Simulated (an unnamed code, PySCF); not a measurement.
Species: SF3, net charge 0, doublet state. It need not be the lowest isomer of its formula. 
Structure (B3LYP-D3(BJ)/def2-TZVP (unnamed code) minimum search):
SMILES: F[S](F)F
```xyz
4

F      1.5987    -0.5623    -0.0115
S      0.1621     0.2878     0.1532
F     -1.2777     1.1083    -0.1069
F     -0.6091    -1.0576    -0.1540
```
Charge 0, spin multiplicity 2.


Quantity: enthalpy of formation at 298 K (from the atomisation energy, B3LYP-D3(BJ)/def2-TZVP harmonic zero-point and thermal terms from the unnamed code, and the atoms' enthalpies of formation in the G2/97 table; no spin-orbit terms, and no core term in the frozen-core levels), in kJ/mol. Correlated levels leave the core frozen unless marked. UHF or UKS for open shells. No spin-orbit coupling. Non-relativistic. The coupled-cluster limit lacks core correlation, which all-electron functionals hold. CBS(X,Y): correlation extrapolated as X^-3; Hartree-Fock from the larger set. The bracket is a focal-point correction in the basis named.

```tsv
level	program	enthalpy of formation at 298 K (kJ/mol)	minus last row
HF/6-31G*	unnamed code	200.5	648.5
PBE/def2-TZVPD	unnamed code	-584.6	-136.6
BP86-D4/def2-TZVPD	PySCF + dftd4	-578.1	-130.1
BP86/def2-TZVPD	PySCF	-571.3	-123.3
r2SCAN-D3(BJ)/def2-TZVPD	unnamed code + dftd3	-503.2	-55.2
PBE0/def2-SVP	unnamed code	-377.3	70.7
PBE0/def2-QZVPP	unnamed code	-463.8	-15.8
BHLYP/def2-TZVPD	unnamed code	-306.5	141.5
r2SCANh-D4/def2-TZVPD	unnamed code + dftd4	-461.5	-13.5
CAM-B3LYP-D3(BJ)/def2-TZVPD	unnamed code + dftd3	-471.2	-23.2
B2GP-PLYP/def2-TZVPD	unnamed code	-428.1	19.9
RI-MP2/CBS(cc-pV(T+d)Z,cc-pV(Q+d)Z)	unnamed code	-536.2	-88.2
SCS-MP2/aug-cc-pV(D+d)Z	unnamed code	-361.8	86.2
RI-MP2/CBS(cc-pV(T+d)Z,cc-pV(Q+d)Z)+[CCSD(T)-MP2]/cc-pV(D+d)Z	unnamed code	-464.9	-16.9
RI-MP2/CBS(cc-pV(T+d)Z,cc-pV(Q+d)Z)+[CCSD(T)-MP2]/cc-pV(T+d)Z	unnamed code	-448.0	0.0
```
